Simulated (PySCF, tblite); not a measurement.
Isomers of C4H9S2 (doublet state), one GFN2-xTB conformer each. Single-point energies are computed at B3LYP/pcH-1 (PySCF, gas phase, no added dispersion term), electronic only. GFN2-xTB treats the open shell by occupation alone, and not every SCF solution was tested for stability.

```json
{"SMILES": "[CH2]CCSSC", "GFN2-xTB relative energy (kcal/mol)": "7.4"}
{"SMILES": "CCS[C](C)S", "GFN2-xTB relative energy (kcal/mol)": "0.0"}
```

Conformers: `[CH2:1][CH2:2][CH2:3][S:4][S:5][CH3:6]` (doublet state) with H–C1–C2–C3 83° and -85°, C1–C2–C3–S4 180°, C2–C3–S4–S5 72°, C3–S4–S5–C6 91°; `[CH3:1][CH2:2][S:3][C:4]([CH3:5])[SH:6]` (doublet state) with C1–C2–S3–C4 98°, C2–S3–C4–C5 166°, S3–C4–S6–H 169°.

Question: What does B3LYP/pcH-1 give for the same structures?

Answer: 
```
    SMILES  B3LYP/pcH-1 E (Eh)  B3LYP/pcH-1 (kcal/mol)  GFN2-xTB (kcal/mol)  point group
CCS[C](C)S          -954.20535                     0.0                  0.0           C1
[CH2]CCSSC          -954.19542                     6.2                  7.4           C1
```

Both levels put the same isomer lowest. As drawn, the lower has an S–H bond, which the higher lacks.

Question: What happens when harmonic zero-point energies from GFN2-xTB frequencies are added?

Answer: 
```tsv
SMILES	ZPE (kcal/mol)	electronic (kcal/mol)	with ZPE (kcal/mol)
CCS[C](C)S	73.2	0.0	0.0
[CH2]CCSSC	73.3	6.2	6.3
```

The zero-point energies span 0.1 kcal/mol. The order is unchanged.

Wall times with 15 atoms in the input: PySCF (2 runs), 67 to 79 s each. They ran on one thread of Arm Neoverse V1. Each time covers all that its run computed. The hosts were shared with other jobs.
